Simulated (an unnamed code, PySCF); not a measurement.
Species: difluorosilane, sum formula SiH2F2 (charge 0, singlet). SMILES: [SiH2](F)F
Structure (B3LYP-D3(BJ)/def2-TZVP (unnamed code) minimum search):
```
Si
F 1 1.5916
F 1 1.5916 2 107.98
H 1 1.4696 2 108.50 3 -117.41
H 1 1.4696 4 114.67 2 121.46
```


Wanted: enthalpy of formation at 298 K (from the atomisation energy, B3LYP-D3(BJ)/def2-TZVP harmonic zero-point and thermal terms from PySCF, and the atoms' enthalpies of formation in the G2/97 table, which holds older values for B and Si; no spin-orbit terms, and no core term in the frozen-core levels), in kcal/mol. Correlated levels leave the core frozen unless marked. Open shells are spin-unrestricted. No spin-orbit coupling. Non-relativistic. The coupled-cluster limit lacks core correlation, which all-electron functionals hold. Basis-set limits of correlation are two-point, X^-3; Hartree-Fock from the larger set.

| level | program | enthalpy of formation at 298 K (kcal/mol) |
|---|---|---|
| PBE/def2-TZVPD | unnamed code | -179.5 |
| PBE-D4/def2-TZVPD | unnamed code + dftd4 | -180.9 |

**Question.** Predict the CCSD(T)/CBS(cc-pV(T+d)Z,cc-pV(Q+d)Z) result (unnamed code).

**Answer.** -188.7 kcal/mol, so PBE-D4/def2-TZVPD differs from it by 7.8 kcal/mol.
